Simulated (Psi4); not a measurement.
**BCl2 (SMILES Cl[B]Cl) at UTPSS/may-cc-pVTZ (sweep point 7)**

What is the vertical ionisation energy of BCl2 at UTPSS/may-cc-pVTZ (sweep point 7)? 

The calculation is run with Psi4 1.11.

### 1 The molecule

BCl2 has 3 atoms, charge 0, and is taken as a doublet. SMILES: `Cl[B]Cl`. Geometry: relaxed at PBE0-D4/def2-TZVP.

Bond lengths: Cl1–B2 1.720 Å, B2–Cl3 1.720 Å. Angles: Cl1–B2–Cl3 125.4°.

### 2 A single-point energy at UTPSS/may-cc-pVTZ (sweep point 7)

File input.inp:

```
memory 1600 mb

molecule system {
  0 2
  Cl     0.371500    -1.525600     0.030000
  B     -0.463900    -0.050300    -0.256900
  Cl     0.081500     1.511100     0.213700
  symmetry c1
}

set globals {
  reference uks
  puream true
  scf_type pk
  dft_radial_points 99
  dft_spherical_points 590
  maxiter 150
}

e_tot, wfn = energy("tpss/may-cc-pVTZ", return_wfn=True)
print_variables()
```

Run with:

```
$ psi4 input.inp input.out -n 1
```

input.out (excerpt; [...] marks lines left out):

```text
[...]
  Running in c1 symmetry.
[...]
  Nuclear repulsion =  102.359078461763858
[...]
  Multiplicity = 2
[...]
  Nalpha       = 20
  Nbeta        = 19
[...]
    Number of basis functions: 110
[...]
   @UKS iter   1:  -945.23368038886633    5.48415e-03   4.14688e-03 ADIIS/DIIS
[...]
   @UKS iter   8:  -945.34962507072089   -2.97180e-07   7.91066e-07 DIIS
[...]
   @S^2 Observed:                7.536654671E-01
[...]
    Orbital Energies [Eh]
    ---------------------
    Alpha Occupied:
       1A   -101.055065     2A   -101.055055     3A     -9.281950
       4A     -9.281939     5A     -7.059817     6A     -7.059807
       7A     -7.054807     8A     -7.054796     9A     -7.053107
      10A     -7.053096    11A     -6.710273    12A     -0.827419
      13A     -0.797762    14A     -0.483304    15A     -0.413995
      16A     -0.365596    17A     -0.364355    18A     -0.321646
      19A     -0.309537    20A     -0.197639
    Alpha Virtual:
      21A     -0.104486    22A     -0.005994    23A      0.010171
      24A      0.014105    25A      0.018804    26A      0.029501
[...]
  @UKS Final Energy:  -945.34962507072089
   => Energetics <=
    Nuclear Repulsion Energy =            102.3590784617638576
    One-Electron Energy =               -1506.8483828781941156
    Two-Electron Energy =                 519.7121394499656617
    DFT Exchange-Correlation Energy =     -60.5724601042563009
    Empirical Dispersion Energy =           0.0000000000000000
    VV10 Nonlocal Energy =                  0.0000000000000000
    Total Energy =                       -945.3496250707208901
[...]
 Multipole Moments:
 ------------------------------------------------------------------------------------
     Multipole            Electronic (a.u.)      Nuclear  (a.u.)        Total (a.u.)
 ------------------------------------------------------------------------------------
 L = 1.  Multiply by 2.5417464519 to convert [e a0] to [Debye]
 Dipole X            :         -0.3213718            0.4527417            0.1313699
 Dipole Y            :         -0.0177504            0.0248715            0.0071211
 Dipole Z            :         -0.0000000           -0.0000000           -0.0000000
 Magnitude           :                                                    0.1315628
[...]
```

Run time: 41 s. Hardware: 1 thread of Intel Xeon Platinum 8488C (Sapphire Rapids), shared host; peak memory 0.71 GiB.

### 3 The singlet cation at the same level

File job.dat:

```
memory 1600 mb

molecule molecule1 {
  1 1
  Cl     0.371500    -1.525600     0.030000
  B     -0.463900    -0.050300    -0.256900
  Cl     0.081500     1.511100     0.213700
  symmetry c1
}

set {
  basis                may-cc-pVTZ
  puream               true
  scf_type             pk
  dft_radial_points    99
  dft_spherical_points 590
}

e, wfn = energy("tpss", return_wfn=True)
print_variables()
```

Run with:

```
$ psi4 -n 1 job.dat job.out
```

job.out (excerpt; [...] marks lines left out):

```text
[...]
  Running in c1 symmetry.
[...]
  Nuclear repulsion =  102.359078461763858
[...]
  Multiplicity = 1
[...]
  Nalpha       = 19
  Nbeta        = 19
[...]
    Number of basis functions: 110
[...]
   @RKS iter   1:  -944.99498899748994    2.44176e-01   2.61567e-03 DIIS/ADIIS
[...]
   @RKS iter   7:  -945.02850055013437   -5.80918e-07   7.88025e-07 DIIS
[...]
    Orbital Energies [Eh]
    ---------------------
    Doubly Occupied:
       1A   -101.329919     2A   -101.329918     3A     -9.552436
       4A     -9.552435     5A     -7.332089     6A     -7.332088
       7A     -7.324348     8A     -7.324347     9A     -7.323617
      10A     -7.323616    11A     -7.036899    12A     -1.082921
      13A     -1.053046    14A     -0.735594    15A     -0.671433
      16A     -0.611575    17A     -0.610432    18A     -0.564477
      19A     -0.553526
[...]
  @RKS Final Energy:  -945.02850055013437
   => Energetics <=
    Nuclear Repulsion Energy =            102.3590784617638576
    One-Electron Energy =               -1496.4894565426707231
    Two-Electron Energy =                 509.3186003182508443
    DFT Exchange-Correlation Energy =     -60.2167227874783606
    Empirical Dispersion Energy =           0.0000000000000000
    VV10 Nonlocal Energy =                  0.0000000000000000
    Total Energy =                       -945.0285005501343676
[...]
 Multipole Moments:
 ------------------------------------------------------------------------------------
     Multipole            Electronic (a.u.)      Nuclear  (a.u.)        Total (a.u.)
 ------------------------------------------------------------------------------------
 L = 1.  Multiply by 2.5417464519 to convert [e a0] to [Debye]
 Dipole X            :         -1.0490285            0.4527417           -0.5962868
 Dipole Y            :         -0.0577792            0.0248715           -0.0329077
 Dipole Z            :         -0.0000000           -0.0000000           -0.0000000
 Magnitude           :                                                    0.5971942
[...]
```

Wall time 28 s (1 thread of Intel Xeon Platinum 8488C (Sapphire Rapids), shared host); peak memory 0.7 GiB.

### 4 What came out

Level: UTPSS/may-cc-pVTZ (sweep point 7).

| quantity | value |
| --- | --- |
| doublet BCl2: total energy | -945.34963 Eh |
| doublet BCl2: dipole moment | 0.33 D |
| doublet BCl2: HOMO energy (highest over α and β) | -5.38 eV |
| doublet BCl2: LUMO energy (lowest over α and β) | -2.96 eV |
| doublet BCl2: ⟨S²⟩ | 0.754 |
| singlet cation: total energy | -945.02850 Eh |
| singlet cation: HOMO energy | -15.06 eV |
| singlet cation: LUMO energy | -11.80 eV |
| singlet cation: HOMO–LUMO gap | 3.27 eV |
| vertical ionisation energy (to the singlet cation) | 8.738 eV |

**Reading.** The vertical ionisation energy comes to 8.74 eV (202 kcal/mol). Only the singlet of the ionised species was computed; a triplet could lie lower.
